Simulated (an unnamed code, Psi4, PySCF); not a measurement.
System: vinyl chloride, C2H3Cl, net charge 0, singlet state. SMILES: ClC=C
Geometry from a B3LYP-D3(BJ)/def2-TZVP (unnamed code) optimisation:
```
C
C 1 1.3205
H 1 1.0805 2 123.94
H 2 1.0811 1 122.25 3 180.00
H 2 1.0820 4 118.23 1 180.00
Cl 1 1.7376 3 112.62 2 180.00
```
Charge 0, spin multiplicity 1.

BP86/def2-SVP beside other levels, property by property. Terms: valence correlation only; open shells spin-unrestricted; non-relativistic; no spin-orbit coupling; 6-311+G** with 5d, 6d on Na to Ar in the unnamed code; no dispersion term unless named; six Cartesian d functions in 6-31G* and its kin unless marked 5d; atomisation electronic, to ground-state atoms. Basis-set limits of correlation are two-point, X^-3; Hartree-Fock from the larger set. [CCSD(T)-MP2]/basis is that difference in the basis named. Ab initio and DFT rows: single points at B3LYP-D3(BJ) geometries (unnamed code), with unscaled harmonic terms from B3LYP/6-31G* at its own minima, enthalpies of formation by atomisation with measured atoms. Sets without +, aug- or the D of def2-TZVPD hold no diffuse functions, which anions need.

Measured values: NIST CCCBDB, as tabulated in the package chemicals; dipoles are vibrational averages. Coupled cluster (unnamed code) is a level with limits of its own, used here on species with T1 under 0.025 (0.045 for open shells) and stable references: RI-MP2/CBS(aug-cc-pV(T+d)Z,aug-cc-pV(Q+d)Z)+[CCSD(T)-MP2]/aug-cc-pV(T+d)Z.

```tsv
property	BP86/def2-SVP (PySCF)	PBE/6-31G* (unnamed code)	B3LYP/6-311+G** (unnamed code)	wB97X-D/6-31G* (Psi4)	to compare with
enthalpy of formation at 298 K (kcal/mol)	-12.3	-7.7	13.9	9.0	5.5 coupled cluster
deprotonation enthalpy (C-H bond) at 298 K, to C=[C-]Cl + H+ (kcal/mol)	391.4	392.9	379.6	395.0	382.1 coupled cluster
atomisation energy (kcal/mol)	560.8	556.2	534.6	539.5	543.0 coupled cluster
size of the dipole moment (D)	1.23	1.49	1.51	1.67	1.45 measured
```

As the rows show:
- enthalpy of formation at 298 K: BP86/def2-SVP lies 17.8 kcal/mol below coupled cluster.
- deprotonation enthalpy (C-H bond) at 298 K, to C=[C-]Cl + H+: BP86/def2-SVP lies 9.3 kcal/mol above coupled cluster.
- atomisation energy: BP86/def2-SVP lies 17.8 kcal/mol above coupled cluster.
- size of the dipole moment: BP86/def2-SVP lies 0.22 D below the measured value.

The properties are those with a value to compare with, at most eight drawn at random. No case is left out for the size of its miss. Left out are saddle points of the reference geometry, anions that the best level run finds unbound, excited spin states, species near biochemistry, cases with under five habitual levels, runs that failed or whose electronic state is in doubt, and table entries that another table contradicts.
